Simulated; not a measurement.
Species: F, charge 0, doublet.

Quantity: first ionisation energy (F+ (triplet) against F (doublet)), in eV. Open shells are spin-unrestricted; no spin-orbit coupling. CBS(X,Y): correlation extrapolated as X^-3, Hartree-Fock from the larger set. A bracket is a step between two methods taken in the basis named. Functionals run without relativity, which enters their misses. Double hybrids freeze cores in their MP2 part. 'core' is core correlation in cc-pwCVTZ, 'X2C' scalar relativity in cc-pVTZ-DK, both at CCSD(T). Full CI freezes restricted core orbitals, also for open shells; the composite that ends in it estimates full CI at the basis-set limit.

Measured: 17.42 eV (NIST values in pymatgen's periodic table), between the lowest fine-structure levels.

Question: What does PBE/def2-TZVPD give here, and how do the other levels compare?

Answer: PBE gives 17.65 eV, 0.23 eV above it. Errors of the others: B3LYP/def2-TZVPD 0.30; PBE0/def2-TZVPD 0.02; wB97M-V/def2-TZVPD 0.02; B2PLYP/def2-TZVPD 0.02; CCSD(T)/CBS(aug-cc-pVTZ,aug-cc-pVQZ) + core + X2C 0.00; CCSD(T)/CBS(aug-cc-pVTZ,aug-cc-pVQZ) + [CCSDT(Q) - CCSD(T)]/aug-cc-pVQZ + [FCI - CCSDT(Q)]/aug-cc-pVDZ + core + X2C 0.01 eV. Nearer than PBE: PBE0/def2-TZVPD, wB97M-V/def2-TZVPD, B2PLYP/def2-TZVPD, CCSD(T)/CBS(aug-cc-pVTZ,aug-cc-pVQZ) + core + X2C, CCSD(T)/CBS(aug-cc-pVTZ,aug-cc-pVQZ) + [CCSDT(Q) - CCSD(T)]/aug-cc-pVQZ + [FCI - CCSDT(Q)]/aug-cc-pVDZ + core + X2C.
